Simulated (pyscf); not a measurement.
A first-order saddle from PySCF, ωB97X-D3(BJ)/def2-SVP:

```xyz
8

B     -0.8981     0.4111     0.1082
N      0.3780     0.3573    -0.5008
H     -0.7820     0.6110     1.4337
H     -1.8134     1.0748    -0.2899
H      0.4398     0.5002    -1.5014
H      1.1199    -0.2324    -0.1448
Cl    -1.7947    -1.5443     0.5324
H     -1.1487    -0.2844     1.3503
```
Charge 0, spin multiplicity 1.

Surface: singlet, charge 0. Lowest wavenumbers (cm⁻¹): 903i, 258, 363, 457, 560.

**Question.** What reaction is this the transition state of?

**Answer.** H₂B–NH₂ + HCl ⇌ H₂N–BH–Cl + H₂, a four-centre exchange read from left to right: B–H, Cl–H broken and B–Cl, H–H formed. At ωB97M-D3(BJ)/def2-TZVP it lies +26.4 kcal/mol from the left side and +43.1 kcal/mol from the right (each side as separated species at their lowest minima found). The same reactants have a lower exit, to H₂B–Cl + NH₃ (barrier +14.3 kcal/mol at ωB97M-D3(BJ)/def2-TZVP, against +26.4 kcal/mol here). This is the saddle that the search found; another between the same sides may lie lower.
